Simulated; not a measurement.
The input, for the program:

```yaml
crystal:
  periodic: [false, false, false]
  atoms:
    - {symbol: C, position_ang: [0.000000, 0.000000, 0.000000]}
    - {symbol: H, position_ang: [0.628037, 0.630011, 0.629222]}
    - {symbol: H, position_ang: [-0.631581, -0.626732, 0.628949]}
    - {symbol: H, position_ang: [-0.626594, 0.628165, -0.632497]}
    - {symbol: H, position_ang: [0.630138, -0.631444, -0.625675]}
basis:
  gaussian: {orbitals: aug-cc-pVTZ}
magnetization: {spin_polarized: false, initial_magnetization: 2}
correlation: {method: fci, electrons: all}
```

```sh
$ dft run in.yaml --threads 1 --pin off --events-out ev --progress --plain --max-ram 2393MiB
```

Problem. What does the program do with this input?

Solution. Out of memory. The input was made wrong on purpose (too large for memory), so the run isn't a sound calculation of what was asked.
```
1589 factors; integrals over basis functions are off by at most 2.2e-7 eV
mean field evaluation 1: about -1083.4709 eV, gradient 1.4e1 eV
mean field evaluation 2: about -1083.4710 eV, gradient 1.4e1 eV
mean field evaluation 4: about -1084.4391 eV, gradient 1.0e0 eV
mean field evaluation 8: about -1084.4503 eV, gradient 3.2e-3 eV
mean field evaluation 16: about -1084.4503 eV, gradient 6.3e-5 eV
mean field evaluation 32: about -1084.6812 eV, gradient 1.3e-5 eV
mean field evaluation 64: about -1084.2699 eV, gradient 1.1e-6 eV
mean field evaluation 96: about -1084.4503 eV, gradient 2.8e-6 eV
mean field evaluation 128: about -1084.5373 eV, gradient 8.3e-1 eV
mean field evaluation 160: about -1083.3298 eV, gradient 5.5e-1 eV
mean field evaluation 192: about -1084.6480 eV, gradient 2.1e0 eV
mean field evaluation 224: about -1084.4503 eV, gradient 5.5e-2 eV
mean field -1084.68117093 eV, -39.8612978082 hartree, gradient 1.8e-6 eV, S^2 2.000000; 24 other end points of the search recorded, 0 dependent functions left out
mean field evaluation 256: about -1084.6331 eV, gradient 1.7e-1 eV
mean field evaluation 288: about -1084.6378 eV, gradient 1.7e0 eV
mean field evaluation 320: about -1084.7729 eV, gradient 1.1e-2 eV
mean field evaluation 352: about -1084.4865 eV, gradient 7.9e-1 eV
reference -1084.45031471 eV, -39.8528139986 hartree; 6, 4 occupied and 132, 134 virtual orbitals, 1589 factors
Error: with its determinants' occupation strings, the run needs 39.03 GiB of memory, and 2.33 GiB are given
refused for memory
```

Timing: the run behind this (5 atoms in its input) lasted 27 s of wall time on one thread of Intel Xeon Platinum 8581C. The host was shared, so the time is rough. The program was a development build.
